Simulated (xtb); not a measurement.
xtb was given this input:
```
$ xtb mol.xyz --gfn 0 --chrg 0 --uhf 5 --json

# file mol.xyz
10

C      1.27144005     0.26136444     0.15051071
C      0.04225942    -0.44571636    -0.26565083
C     -1.30306849     0.06200839     0.07544610
H      2.10200493    -0.43469672     0.27126823
H      1.11603368     0.79614777     1.08683579
H      1.58638881     1.00146502    -0.59840502
H      0.12451508    -1.23313208    -0.99557949
H     -2.02226671    -0.75405806     0.15101738
H     -1.68419844     0.74820840    -0.69376511
H     -1.28626321     0.61012687     1.01679233
```

Question: What does this run give for the partial charges in atom order, total energy?

Answer: 
The partial charges in atom order is C1 -0.29, C2 -0.12, C3 -0.29, H4 0.10, H5 0.11, H6 0.10, H7 0.10, H8 0.10, H9 0.10, H10 0.11 and the total energy is -9.4917 Eh. The input forces five unpaired electrons (a sextet) on the isopropyl radical, so this is the energy of an excited state; the ground state is a doublet (--uhf 1).
